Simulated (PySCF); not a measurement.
Gas-phase basicity (−ΔG): calculation against experiment

These are calculated values, ωB97X-D3(BJ)/def2-TZVP in PySCF (grid level 2) at geometries from PBE0-D3(BJ)/def2-SVP. Thermal corrections: PBE0-D3(BJ)/def2-SVP frequencies, unscaled, ideal gas at 298.15 K and 1 bar, quasi-RRHO entropy.

```jsonl
{"molecule": "hydrogen fluoride, F (HF)", "computed / kJ/mol": "465", "measured / kJ/mol": "457", "difference": "9"}
{"molecule": "sulfur trioxide, O=S(=O)=O (O3S)", "computed / kJ/mol": "572", "measured / kJ/mol": "560", "difference": "11"}
{"molecule": "methoxyacetonitrile, COCC#N (C3H5NO)", "computed / kJ/mol": "754", "measured / kJ/mol": "727", "difference": "26"}
{"molecule": "1-butanol, CCCCO (C4H10O)", "computed / kJ/mol": "766", "measured / kJ/mol": "759", "difference": "7"}
{"molecule": "cyclobutanone, O=C1CCC1 (C4H6O)", "computed / kJ/mol": "784", "measured / kJ/mol": "773", "difference": "12"}
{"molecule": "2,5-dihydrofuran, C1=CCOC1 (C4H6O)", "computed / kJ/mol": "786", "measured / kJ/mol": "796", "difference": "-10"}
{"molecule": "CCNC (C3H9N)", "computed / kJ/mol": "920", "measured / kJ/mol": "909", "difference": "11"}
{"molecule": "N,N-dimethylethylamine, CCN(C)C (C4H11N)", "computed / kJ/mol": "941", "measured / kJ/mol": "929", "difference": "12"}
```

Measured values: NIST Chemistry WebBook, evaluated or the median of agreeing entries. Evaluated proton affinities, basicities and acidities carry uncertainties of about 8 kJ/mol, some more. Mean signed difference 9.7 kJ/mol, mean absolute 12.2 kJ/mol, over these rows.

methoxyacetonitrile: the gap is larger than usual, and may come from another state, site, conformer or species, from the functional or basis, or from an outlying measurement.

Question: What do calculation and experiment give for 2-methyl-1-propanol, `CC(C)CO` (C4H10O)?

Answer: Computed 771 kJ/mol, measured 762 kJ/mol.

Differences come from unrounded values, so a last digit can differ from that of the printed terms.

Time and hardware: 9 timed runs behind this (inputs of 2 to 16 atoms) needed 3.2 s to 12 min of wall time each (median 9.7 min), on one thread of various AMD EPYC, Arm Neoverse and Intel Xeon processors. The hosts were shared, so the times are rough.
